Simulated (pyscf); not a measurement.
## Atom transfer: `[Cl][B]([Cl])[Cl]` + `[H]` [doublet] -> `[ClH]` + `[Cl][B][Cl]` [doublet]

Gas phase, doublet surface, charge 0. Bonds broken: Cl1–B2. Bonds formed: Cl1–H5. Structures and frequencies: ωB97X-D3(BJ)/def2-SVP in PySCF. Correlated levels are frozen-core, on RHF or UHF. ΔMP2 is the change of the MP2 total energy from the triple- to the quadruple-zeta basis.

Transition state (Å):

```xyz
5

Cl     1.3369    -0.2823     0.3065
B     -0.0236     0.8362    -0.3305
Cl    -0.0239     2.4558     0.3608
Cl    -1.5202     0.0054    -0.7440
H      1.2865    -0.8408     1.6148
```

One imaginary mode, 730i cm⁻¹; descent along it reached the two sides named.

| bond | change | reactant side (Å) | saddle | product side |
|---|---|---|---|---|
| Cl1–B2 | breaks | 1.742 | 1.873 | 3.1 |
| Cl1–H5 | forms | 3.6 | 1.423 | 1.284 |

Electronic energies relative to the separated reactants (kcal/mol):

```csv
level,barrier,reaction energy,reverse barrier
ωB97X-D3(BJ)/def2-TZVP,25.7,+16.3,9.4
PBE/def2-TZVP,14.9,+13.5,1.4
r²SCAN/def2-TZVP,15.5,+11.6,3.9
B3LYP-D3(BJ)/def2-TZVP,18.2,+11.7,6.5
PBE0-D3(BJ)/def2-TZVP,18.8,+14.8,4.0
M06-2X/def2-TZVP,23.5,+13.8,9.7
ωB97M-D3(BJ)/def2-TZVP,25.0,+15.5,9.5
HF/def2-TZVP,41.3,+12.1,29.2
MP2/def2-QZVPP,28.3,+18.1,10.1
CCSD/def2-TZVPP,26.2,+11.0,15.1
CCSD(T)/def2-TZVPP,25.2,+12.5,12.7
CCSD(T)/def2-TZVPP + ΔMP2(QZVPP),23.6,+12.5,11.1
```

With CCSD(T)/def2-TZVPP + ΔMP2(QZVPP) energies and thermal terms (ideal gas, 1 atm, RRHO with modes under 100 cm⁻¹ raised to 100, one conformer, R ln 2 for rigid chiral ones), in kcal/mol:

| T (K) | ΔH‡ | ΔG‡ | ΔH | ΔG |
|---|---|---|---|---|
| 298 | 24.1 | 30.0 | +14.8 | +11.0 |
| 600 | 23.5 | 36.2 | +14.0 | +7.5 |
| 900 | 23.1 | 42.6 | +13.0 | +4.4 |
| 1200 | 22.7 | 49.2 | +12.1 | +1.7 |

This is the saddle that the search found; another between the same sides may lie lower. The B–Cl–H angle at the transferred Cl is 121°, so the hydrogen atom sits off the B–Cl axis. The CCSD(T) − MP2 part came from the unnamed code, without density fitting, on the same reference.
